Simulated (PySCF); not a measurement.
Gas-phase reaction: 2 (CH3)3N ⇌ 2 CH2NH + C4H8 (1-butene) + 2 H2

Energies from PySCF, thermal terms from the rigid-rotor harmonic-oscillator model, ideal gas at 1 bar. † marks an energy on the PBE0/def2-TZVP geometry and frequencies; other levels use their own. MP2 freezes the core. 6-31G* has spherical d functions here. All species are closed-shell singlets. B3LYP is the form with VWN-RPA correlation. CH2NH: computed as isolated molecules; such fragments, hydroxides, amides, oligomers or adducts are transient or little studied in the gas. MP2 isn't extrapolated to the basis-set limit.

| level | ΔH°(298 K), kJ |
|---|---|
| B3LYP/def2-TZVP† | ___ |
| BLYP/def2-TZVP† | 152 |
| HF/6-31G* | ___ |
| HF/def2-TZVP† | 203 |
| M06-2X/def2-TZVP† | ___ |
| MP2/def2-TZVPP† | 248 |
| PBE/def2-TZVP† | 234 |
| PBE0/def2-QZVP† | ___ |
| ωB97X-V/def2-TZVP† | 269 |

**Question.** What belongs in the gaps?

**Answer.** 
- B3LYP/def2-TZVP†, ΔH°(298 K), kJ: 200
- HF/6-31G*, ΔH°(298 K), kJ: 253
- M06-2X/def2-TZVP†, ΔH°(298 K), kJ: 255
- PBE0/def2-QZVP†, ΔH°(298 K), kJ: 270
